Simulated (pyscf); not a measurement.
**Four-centre exchange: `[CH3][SnH3]` + `[NH3]` → `[NH2][CH2][SnH3]` + `[H][H]`**

Gas phase, singlet surface, charge 0. Bonds broken: C1–H3, N9–H12. Bonds formed: C1–N9, H3–H12. PySCF, gas phase, ωB97X-D3(BJ)/def2-SVP geometries.

Transition state (Å):

```xyz
12

C     -1.5959    -0.1490    -0.1213
Sn     0.1309     0.6907    -1.0431
H     -0.0226    -0.9665     0.6077
H     -2.5453     0.4005    -0.0353
H     -1.7616    -1.1891    -0.4145
H     -0.3846     1.8627    -2.2311
H      1.0414     1.6013     0.0879
H      0.9860    -0.5302    -1.8638
N     -1.4957     0.1826     1.8727
H     -1.9725    -0.6168     2.2927
H     -1.8046     1.0459     2.3362
H     -0.4855    -0.0039     1.9412
```

One imaginary mode, 1066i cm⁻¹; descent along it reached the two sides named, in the forms told below.

```
bond    change  reactant side (Å)  saddle  product side
------  ------  -----------------  ------  ------------
C1–H3   breaks              1.101   1.917           4.3
N9–H12  breaks              1.020   1.030         2.529
C1–N9    forms                3.3   2.024         1.460
H3–H12   forms                3.5   1.708         0.764
```

Electronic energies relative to the separated reactants (kJ/mol):

| level | barrier | reaction energy | reverse barrier |
|---|---|---|---|
| ωB97X-D3(BJ)/def2-TZVP | 485.2 | +114.7 | 370.5 |
| PBE/def2-TZVP | 440.7 | +110.7 | 330.1 |
| r²SCAN/def2-TZVP | 463.1 | +114.2 | 348.9 |
| B3LYP-D3(BJ)/def2-TZVP | 462.1 | +112.2 | 349.9 |
| PBE0-D3(BJ)/def2-TZVP | 467.1 | +114.3 | 352.8 |
| M06-2X/def2-TZVP | 482.1 | +113.4 | 368.7 |
| ωB97M-D3(BJ)/def2-TZVP | 476.5 | +119.5 | 357.0 |
| HF/def2-TZVP | 563.4 | +136.3 | 427.1 |

With ωB97M-D3(BJ)/def2-TZVP energies and thermal terms (ideal gas, 1 atm, RRHO with modes under 100 cm⁻¹ raised to 100, one conformer, R ln 2 for chiral ones without a mode under 150 cm⁻¹), in kJ/mol:

```
T (K)    ΔH‡    ΔG‡      ΔH      ΔG
-----  -----  -----  ------  ------
298    464.9  505.4  +105.4  +112.2
600    467.2  545.9  +109.6  +117.5
900    471.3  584.3  +113.7  +120.5
1200   475.6  621.4  +117.0  +122.3
```

On the reactant side the descent ends in a complex (not fully relaxed), 16.9 kJ/mol under the separated species and 502.0 kJ/mol under the saddle at ωB97X-D3(BJ)/def2-TZVP. From the product side, •H₂C–NH₂ + SnH₃• + H₂ lies, by one bond made or cut, 123.8 kJ/mol under this saddle at ωB97M-D3(BJ)/def2-TZVP. The same reactants have a lower exit, to H₃C–SnH: [singlet] + H₂ + NH₃ (barrier +149.7 kJ/mol at ωB97M-D3(BJ)/def2-TZVP, against +476.5 kJ/mol here). H₂N–CH₂–SnH₃ lies 87.8 kJ/mol over its isomer H₃C–SnH₂–NH₂ (electronic energy, ωB97M-D3(BJ)/def2-TZVP). One saddle was located; it need not be the lowest between these sides. Elements past Kr carry the def2 core potentials, without spin-orbit coupling.
